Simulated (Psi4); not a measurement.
# UPBE0/6-311++G(2d,2p) (sweep point 8) run of AlF2 (SMILES [F][Al][F])

Aim: the vertical electron affinity of AlF2 at UPBE0/6-311++G(2d,2p) (sweep point 8), from 2 runs. 

Program for the calculation: Psi4 1.11.

## 1. The structure to begin with

AlF2 has 3 atoms, charge 0, and is taken as a doublet. SMILES: `[F][Al][F]`. The coordinates come from a PBE0-D4/def2-TZVP relaxation.

Bond lengths: F1–Al2 1.647 Å, Al2–F3 1.647 Å. Angles: F1–Al2–F3 119.7°.

## 2. The energy at UPBE0/6-311++G(2d,2p) (sweep point 8)

Input file alf2.dat:

```
memory 1600 mb

molecule {
  0 2
  F      0.533000    -1.361200     0.136400
  Al     0.388700     0.275400     0.245200
  F     -0.932500     1.021000    -0.394800
  symmetry c1
}

set {
  basis                6-311++G(2d,2p)
  reference            uks
  puream               true
  scf_type             pk
  dft_radial_points    99
  dft_spherical_points 590
  maxiter              150
}

energy("pbe0")
```

On the command line:

```console
$ psi4 -i alf2.dat -o alf2.out -n 1
```

alf2.out, shortened:

```text
[...]
  Running in c1 symmetry.
[...]
  Nuclear repulsion =   90.260752901983039
[...]
  Multiplicity = 2
[...]
  Nalpha       = 16
  Nbeta        = 15
[...]
    Number of basis functions: 89
[...]
   @UKS iter   1:  -441.82626210588876   -5.57227e-01   8.17078e-03 ADIIS/DIIS
[...]
   @UKS iter   8:  -441.99336472705733   -1.41919e-08   4.37814e-07 DIIS
[...]
   @S^2 Observed:                7.509735971E-01
[...]
    Orbital Energies [Eh]
    ---------------------
    Alpha Occupied:
       1A    -56.208044     2A    -24.747518     3A    -24.747483
       4A     -4.236844     5A     -2.769304     6A     -2.766802
       7A     -2.764461     8A     -1.199589     9A     -1.192056
      10A     -0.514712    11A     -0.479540    12A     -0.451604
      13A     -0.448457    14A     -0.434869    15A     -0.428470
      16A     -0.262424
    Alpha Virtual:
      17A     -0.058798    18A      0.006231    19A      0.010621
      20A      0.024507    21A      0.048083    22A      0.080379
      23A      0.080965    24A      0.204916    25A      0.207567
[...]
  @UKS Final Energy:  -441.99336472705733
   => Energetics <=
    Nuclear Repulsion Energy =             90.2607529019830395
    One-Electron Energy =                -796.3634241992028819
    Two-Electron Energy =                 293.9100224172327103
    DFT Exchange-Correlation Energy =     -29.8007158470702329
    Empirical Dispersion Energy =           0.0000000000000000
    VV10 Nonlocal Energy =                  0.0000000000000000
    Total Energy =                       -441.9933647270573260
[...]
 Multipole Moments:
 ------------------------------------------------------------------------------------
     Multipole            Electronic (a.u.)      Nuclear  (a.u.)        Total (a.u.)
 ------------------------------------------------------------------------------------
 L = 1.  Multiply by 2.5417464519 to convert [e a0] to [Debye]
 Dipole X            :          0.4682972            0.1678201            0.6361173
 Dipole Y            :          0.3012318            0.1079606            0.4091924
 Dipole Z            :          0.0000000           -0.0000000            0.0000000
 Magnitude           :                                                    0.7563621
[...]
```

It took 17 s on 1 thread of Intel Xeon Platinum 8175M at 2.50GHz (Skylake/Cascade Lake), shared host; peak memory 0.66 GiB.

## 3. The singlet anion, same level

Input file job.inp:

```
memory 1600 mb

molecule {
  -1 1
  F      0.533000    -1.361200     0.136400
  Al     0.388700     0.275400     0.245200
  F     -0.932500     1.021000    -0.394800
  symmetry c1
}

set {
  basis                6-311++G(2d,2p)
  reference            rks
  puream               true
  scf_type             pk
  dft_radial_points    99
  dft_spherical_points 590
}

energy_value = energy('pbe0')
print_variables()
```

On the command line:

```console
$ psi4 job.inp job.out -n 1
```

job.out, shortened:

```text
[...]
  Running in c1 symmetry.
[...]
  Nuclear repulsion =   90.260752901983039
[...]
  Multiplicity = 1
[...]
  Nalpha       = 16
  Nbeta        = 16
[...]
    Number of basis functions: 89
[...]
   @RKS iter   1:  -441.83014579228194   -5.61111e-01   8.88404e-03 DIIS/ADIIS
[...]
   @RKS iter   7:  -442.05248823218608   -2.56350e-08   4.86190e-07 DIIS
[...]
    Orbital Energies [Eh]
    ---------------------
    Doubly Occupied:
       1A    -55.932547     2A    -24.528574     3A    -24.528554
       4A     -3.962146     5A     -2.493735     6A     -2.492211
       7A     -2.490697     8A     -0.982021     9A     -0.974865
      10A     -0.294898    11A     -0.262407    12A     -0.237334
      13A     -0.235695    14A     -0.223025    15A     -0.216402
      16A      0.006739
[...]
  @RKS Final Energy:  -442.05248823218608
   => Energetics <=
    Nuclear Repulsion Energy =             90.2607529019830395
    One-Electron Energy =                -803.6520638795166178
    Two-Electron Energy =                 301.2851993007851661
    DFT Exchange-Correlation Energy =     -29.9463765554377517
    Empirical Dispersion Energy =           0.0000000000000000
    VV10 Nonlocal Energy =                  0.0000000000000000
    Total Energy =                       -442.0524882321860787
[...]
 Multipole Moments:
 ------------------------------------------------------------------------------------
     Multipole            Electronic (a.u.)      Nuclear  (a.u.)        Total (a.u.)
 ------------------------------------------------------------------------------------
 L = 1.  Multiply by 2.5417464519 to convert [e a0] to [Debye]
 Dipole X            :         -1.1609319            0.1678201           -0.9931117
 Dipole Y            :         -0.7467886            0.1079606           -0.6388280
 Dipole Z            :          0.0000000           -0.0000000            0.0000000
 Magnitude           :                                                    1.1808353
[...]
```

Wall time 11 s (1 thread of Intel Xeon Platinum 8175M at 2.50GHz (Skylake/Cascade Lake), shared host); peak memory 0.66 GiB.

## 4. Results

At UPBE0/6-311++G(2d,2p) (sweep point 8):

| quantity | value |
| --- | --- |
| doublet AlF2: total energy | -441.99336 Eh |
| doublet AlF2: dipole moment | 1.92 D |
| doublet AlF2: HOMO energy (highest over α and β) | -7.14 eV |
| doublet AlF2: LUMO energy (lowest over α and β) | -3.44 eV |
| doublet AlF2: ⟨S²⟩ | 0.751 |
| singlet anion: total energy | -442.05249 Eh |
| singlet anion: HOMO energy | 0.18 eV |
| singlet anion: LUMO energy | 3.53 eV |
| singlet anion: HOMO–LUMO gap (to an unbound level, set by the basis) | 3.34 eV |
| vertical electron affinity (to the singlet anion) | 1.609 eV |

At fixed nuclei the extra electron is bound by 1.61 eV (37 kcal/mol). The HOMO (singlet anion) lies at positive energy, 0.18 eV; only total energies tell whether the electron is bound.
